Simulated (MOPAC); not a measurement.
**MNDO run of C4H8O (tetrahydrofuran)**

Aim: the vertical ionisation energy of C4H8O (tetrahydrofuran) at MNDO, from 2 runs. 

Program for the calculation: MOPAC 23.2.5.

7 further runs of the same task are left out: 7 set aside as unsound or not needed.

### 1 Starting point

C4H8O: 13 atoms, total charge 0, spin state singlet. As SMILES, `C1CCOC1`. The shape was relaxed beforehand at MNDO. This is one conformer, not always the lowest.

Bond lengths: C1–C2 1.540 Å, C2–C3 1.552 Å, C3–O4 1.407 Å, C1–C5 1.552 Å, O4–C5 1.407 Å, C1–H6 1.109 Å, C1–H7 1.109 Å, C2–H8 1.109 Å, C2–H9 1.109 Å, C3–H10 1.119 Å, C3–H11 1.119 Å, C5–H12 1.119 Å, C5–H13 1.119 Å. Some angles: C1–C2–C3 105.1°, C2–C1–C5 105.1°, C2–C3–O4 108.3°, C3–O4–C5 113.1°, C1–C5–O4 108.3°, C1–C2–H8 111.6°, C1–C2–H9 111.6°, C3–C2–H8 111.1°, C3–C2–H9 111.1°, C2–C1–H6 111.6°.

### 2 Vibrational wavenumbers at MNDO

mol.mop reads:

```
MNDO FORCE THERMO(298,398,100) THREADS=1 AUX(PRECISION=6)
C4H8O charge 0
C1CCOC1
C     -0.658591 +1     0.726300 +1     0.507562 +1
C     -0.370312 +1    -0.773427 +1     0.702890 +1
C      0.683915 +1    -1.126955 +1    -0.380370 +1
O      0.970306 +1     0.037639 +1    -1.116249 +1
C      0.242020 +1     1.159841 +1    -0.680218 +1
H     -0.423512 +1     1.310195 +1     1.421200 +1
H     -1.729619 +1     0.911336 +1     0.285141 +1
H     -1.287854 +1    -1.385226 +1     0.582076 +1
H      0.015961 +1    -0.986517 +1     1.720851 +1
H      1.627654 +1    -1.517866 +1     0.076041 +1
H      0.310198 +1    -1.920914 +1    -1.074382 +1
H     -0.363962 +1     1.561257 +1    -1.530759 +1
H      0.953835 +1     1.970099 +1    -0.382543 +1
```

Started as:

```sh
$ mopac mol.mop
```

mol.out, shortened:

```text
MOPAC v23.2.5
MNDO CALCULATION RESULTS
[...]
           Empirical Formula: C4 H8 O  =    13 atoms
      MOLECULAR POINT GROUP   :   Cs
[...]
 DIPOLE           X         Y         Z       TOTAL
 POINT-CHG.    -0.000    -1.262    -0.001     1.262
 HYBRID         0.000    -0.505    -0.001     0.505
 SUM           -0.000    -1.767    -0.002     1.767
          GRADIENT NORM =   0.13228
[...]
          ZERO POINT ENERGY      77.449 KCAL/MOL
[...]
 FREQUENCY           128.43         C  2 -- C  3         +20.1% (477.6%)      0.0%
[...]
 FREQUENCY           133.85         C  1 -- C  5         +20.2% (454.7%)      0.0%
[...]
 FREQUENCY          3264.72         C  2 -- H  8         +24.4% ( 50.7%)     97.2%
[...]
 FREQUENCY          3265.05         C  3 -- H 11         +47.1% ( 67.9%)     96.8%
[...]
 FREQUENCY          3317.11         C  1 -- H  6         +36.4% ( 59.7%)     96.7%
[...]
 FREQUENCY          3317.68         C  2 -- H  8         +36.4% ( 59.7%)     96.8%
[...]
   TEMP. (K)   PARTITION FUNCTION   H.O.F.    ENTHALPY  HEAT CAPACITY ENTROPY
                                   KCAL/MOL   CAL/MOLE    CAL/K/MOL  CAL/K/MOL
 298.00  VIB.     0.5274D+01                  1230.4887     9.7810     7.4334
         ROT.     0.6429D+05                   888.2803     2.9808    24.9816
         INT.     0.3391D+06                  2118.7690    12.7618    32.4149
         TRA.     0.5920D+27                  1480.4672     4.9680    38.7410
         TOT.                      -59.351    3599.2362    17.7299    71.1559
 298.00  VIB.     0.5274D+01                  1230.4887     9.7810     7.4334
         ROT.     0.6429D+05                   888.2803     2.9808    24.9816
[...]
           FORCE CONSTANT IN CARTESIAN COORDINATES (Millidynes/A)
    ATOM   CHEMICAL       X               Y               Z
   NUMBER   SYMBOL  FORCE CONSTANT  FORCE CONSTANT  FORCE CONSTANT
      1       C        8.880870        9.102986        9.217865
      2       C        8.880356        9.103105        9.218339
      3       C       10.937766        9.079134        8.867885
      4       O       11.989427        7.753451        1.316726
      5       C       10.936470        9.078857        8.867784
      6       H        1.524389        1.967389        4.111837
      7       H        1.518689        1.970401        4.114524
      8       H        1.517998        1.962794        4.109707
      9       H        1.512301        1.959776        4.118423
     10       H        2.460914        1.115371        3.979956
[...]
 * JOB ENDED NORMALLY *
[...]
```

It took 0.08 s on 1 thread of Intel Xeon 6975P-C (Granite Rapids), shared host.

### 3 The doublet cation: the energy at MNDO

run.mop reads:

```
MNDO DOUBLET CHARGE=1 DISP 1SCF AUX(PRECISION=9) THREADS=1


C     -0.658591 +1     0.726300 +1     0.507562 +1
C     -0.370312 +1    -0.773427 +1     0.702890 +1
C      0.683915 +1    -1.126955 +1    -0.380370 +1
O      0.970306 +1     0.037639 +1    -1.116249 +1
C      0.242020 +1     1.159841 +1    -0.680218 +1
H     -0.423512 +1     1.310195 +1     1.421200 +1
H     -1.729619 +1     0.911336 +1     0.285141 +1
H     -1.287854 +1    -1.385226 +1     0.582076 +1
H      0.015961 +1    -0.986517 +1     1.720851 +1
H      1.627654 +1    -1.517866 +1     0.076041 +1
H      0.310198 +1    -1.920914 +1    -1.074382 +1
H     -0.363962 +1     1.561257 +1    -1.530759 +1
H      0.953835 +1     1.970099 +1    -0.382543 +1
```

Started as:

```sh
$ mopac run.mop
```

run.out, shortened:

```text
MOPAC v23.2.5
MNDO CALCULATION RESULTS
[...]
           Empirical Formula: C4 H8 O  =    13 atoms
      MOLECULAR POINT GROUP   :   Cs
[...]
     SCF FIELD WAS ACHIEVED
[...]
                              SUM =        171.75124 KCAL/MOL = FINAL HEAT OF FORMATION
          TOTAL ENERGY            =       -937.97284 EV
          ELECTRONIC ENERGY       =      -3429.02222 EV
          CORE-CORE REPULSION     =       2491.04938 EV
          COSMO AREA              =        112.16 SQUARE ANGSTROMS
          COSMO VOLUME            =         98.65 CUBIC ANGSTROMS
          IONIZATION POTENTIAL    =         17.363334 EV
          ALPHA SOMO LUMO (EV)    =        -17.510 -4.063
          BETA  SOMO LUMO (EV)    =        -17.363 -9.194
          NO. OF ALPHA ELECTRONS  =         15
          NO. OF BETA  ELECTRONS  =         14
          MOLECULAR WEIGHT        =         72.1066         POINT GROUP:  Cs
[...]
              NET ATOMIC CHARGES AND DIPOLE CONTRIBUTIONS
  ATOM NO.   TYPE          CHARGE      No. of ELECS.   s-Pop       p-Pop
    1          C          -0.059508        4.0595     1.23138     2.82813
    2          C          -0.059503        4.0595     1.23137     2.82813
    3          C           0.033730        3.9663     1.25980     2.70647
    4          O           0.139858        5.8601     1.83476     4.02539
    5          C           0.033758        3.9662     1.25982     2.70642
    6          H           0.077957        0.9220     0.92204
    7          H           0.078018        0.9220     0.92198
    8          H           0.077944        0.9221     0.92206
    9          H           0.078029        0.9220     0.92197
   10          H           0.149899        0.8501     0.85010
   11          H           0.149971        0.8500     0.85003
   12          H           0.150003        0.8500     0.85000
[...]
 DIPOLE           X         Y         Z       TOTAL
 POINT-CHG.     0.741     0.029    -0.867     1.141
 HYBRID        -0.012    -0.001     0.013     0.018
 SUM            0.729     0.029    -0.854     1.123
[...]
                    (S**2)  =    0.755830
[...]
 * JOB ENDED NORMALLY *
[...]
```

Wall time 0.04 s (1 thread of Intel Xeon 6975P-C (Granite Rapids), shared host).

### 4 Summary of results

At MNDO:

| quantity | value |
| --- | --- |
| run 2, MNDO: heat of formation | -59.4 kcal/mol |
| run 2, MNDO: lowest harmonic wavenumber | 128 cm⁻¹ |
| run 2, MNDO: highest harmonic wavenumber | 3318 cm⁻¹ |
| run 2, MNDO: zero-point energy | 324.0 kJ/mol |
| doublet cation: total energy | -34.46987 Eh |
| doublet cation: HOMO energy (over α and β) | -17.36 eV |
| doublet cation: LUMO energy (over α and β) | -9.19 eV |
| doublet cation: heat of formation | 171.8 kcal/mol |
| doublet cation: ⟨S²⟩ | 0.756 |
| vertical ionisation energy (to the doublet cation) | 10.022 eV |

In words: The program (run 2, MNDO) took a symmetry number of 1 where this shape has 2, so the entropy in its output is too high by R ln(2/1) = 1.38 cal/(mol K). Removing an electron at fixed nuclei costs 10.02 eV (231 kcal/mol). All 33 modes (run 2, MNDO) are real, so the shape is a minimum at this level.
